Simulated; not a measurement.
Input file for the program: R-wB97X-V/def2-TZVPPD on CH4O (SMILES CO). Files ending in .json are basis or fitting sets from the Basis Set Exchange.

Input:
```yaml
crystal:
  periodic: [false, false, false]
  atoms:
    - {symbol: C, position_ang: [-0.63362762, 0.24077268, 0.05274140]}
    - {symbol: O, position_ang: [0.68303426, -0.15537351, 0.40825259]}
    - {symbol: H, position_ang: [-1.24813761, -0.60853692, -0.26510063]}
    - {symbol: H, position_ang: [-0.54117946, 0.93092368, -0.78458703]}
    - {symbol: H, position_ang: [-1.14282022, 0.75867897, 0.87304389]}
    - {symbol: H, position_ang: [0.62855758, -0.77085626, 1.14619712]}
basis:
  gaussian:
    orbitals: def2-TZVPPD.json
hamiltonian:
  xc: {name: wB97X-V}
scf: {lower_state_search: off}
```

**Question.** Predict the final total energy.

**Answer.** -115.7343 hartree.
